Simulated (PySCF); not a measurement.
# C2H5O2S (SMILES [CH2]OS(C)=O) at UB3LYP/pc-0

Aim: the vertical ionisation energy of C2H5O2S at UB3LYP/pc-0, from 2 runs. Input form: a Python script.

Program for the calculation: PySCF 2.14.0.

## Step 1: The structure to begin with

C2H5O2S has 10 atoms, charge 0, and is taken as a doublet. As SMILES, `[CH2]OS(C)=O`. The coordinates come from a GFN2-xTB relaxation. This is one conformer, not always the lowest.

Bond lengths: C1–O2 1.310 Å, O2–S3 1.766 Å, S3–C4 1.849 Å, S3–O5 1.439 Å, C1–H6 1.077 Å, C1–H7 1.080 Å, C4–H8 1.084 Å, C4–H9 1.084 Å, C4–H10 1.084 Å. Some angles: C1–O2–S3 125.5°, O2–S3–C4 94.9°, O2–S3–O5 104.7°, C4–S3–O5 105.1°, O2–C1–H6 118.5°, O2–C1–H7 120.8°, S3–C4–H8 109.3°, S3–C4–H9 107.7°, S3–C4–H10 108.7°, H6–C1–H7 120.2°.

## Step 2: A single-point energy at UB3LYP/pc-0

The input, calc.py:

```python
from pyscf import gto, dft

molecule = gto.M(
    atom='''
C     -0.285972     2.134351     2.944156
O      1.439801     1.433773     1.313284
S      0.957864     1.016011    -1.962329
C     -0.646305    -2.071026    -1.634160
O      3.421689     0.432917    -2.951847
H      0.007805     3.856024     3.988928
H     -2.068834     1.148878     3.068896
H     -2.442055    -1.802761    -0.685933
H     -0.950098    -2.819226    -3.517026
H      0.566124    -3.328942    -0.564008
''',
    max_memory=1860,
    verbose=4,
    unit='bohr',
    basis='pc-0',
    spin=1,
)

mf = dft.UKS(molecule, xc='b3lyp')
mf.grids.level = 4
mf.conv_tol = 1e-10
mf.kernel()
if not mf.converged:
    mf = mf.newton().run(mf.mo_coeff, mf.mo_occ)

e_tot = mf.e_tot
print('E = %.10f Eh' % e_tot)
```

On the command line:

```
OMP_NUM_THREADS=1 python calc.py
```

Output:

```text
PySCF version 2.14.0

[... 59 lines left out ...]
WARN: HOMO -0.184167358028284 >= LUMO -0.184167358028287
[... 62 lines left out ...]
converged SCF energy = -626.784017999865  <S^2> = 0.75647279  2S+1 = 2.0064624
E = -626.7840179999 Eh
```

It took 24 s on 1 thread of Intel Xeon Platinum 8488C (Sapphire Rapids), shared host; peak memory 0.35 GiB.

## Step 3: The singlet cation, same level

The input, job.py:

```python
from pyscf import gto, dft

mol = gto.M(
    atom='''
C     -0.285972     2.134351     2.944156
O      1.439801     1.433773     1.313284
S      0.957864     1.016011    -1.962329
C     -0.646305    -2.071026    -1.634160
O      3.421689     0.432917    -2.951847
H      0.007805     3.856024     3.988928
H     -2.068834     1.148878     3.068896
H     -2.442055    -1.802761    -0.685933
H     -0.950098    -2.819226    -3.517026
H      0.566124    -3.328942    -0.564008
''',
    max_memory=1860,
    unit='bohr',
    basis='pc-0',
    charge=1,
    verbose=3,
)

ks = dft.RKS(mol, xc='b3lyp')
ks.conv_tol = 1e-10
ks.grids.level = 4
ks.kernel()
if not ks.converged:
    ks = ks.newton().run(ks.mo_coeff, ks.mo_occ)

energy = ks.e_tot
print('E = %.10f Eh' % energy)
```

On the command line:

```
OMP_NUM_THREADS=1 python job.py
```

Output:

```text
converged SCF energy = -626.507412553944
E = -626.5074125539 Eh
```

Run time: 13 s. Hardware: 1 thread of Intel Xeon Platinum 8488C (Sapphire Rapids), shared host; peak memory 0.33 GiB.

## Step 4: Results

At UB3LYP/pc-0:

| quantity | value |
| --- | --- |
| doublet C2H5O2S: total energy | -626.78402 Eh |
| doublet C2H5O2S: dipole moment | 4.33 D |
| doublet C2H5O2S: HOMO energy (highest over α and β) | -4.93 eV |
| doublet C2H5O2S: LUMO energy (lowest over α and β) | -1.80 eV |
| doublet C2H5O2S: ⟨S²⟩ | 0.756 |
| singlet cation: total energy | -626.50741 Eh |
| singlet cation: HOMO energy | -12.90 eV |
| singlet cation: LUMO energy | -10.04 eV |
| singlet cation: HOMO–LUMO gap | 2.86 eV |
| vertical ionisation energy (to the singlet cation) | 7.527 eV |

In words: The vertical ionisation energy comes to 7.53 eV (726 kJ/mol). Only the singlet of the ionised species was computed; a triplet could lie lower. Mulliken charges (doublet C2H5O2S) run from -0.77 on C4 to +0.99 on S3; they depend strongly on the basis.
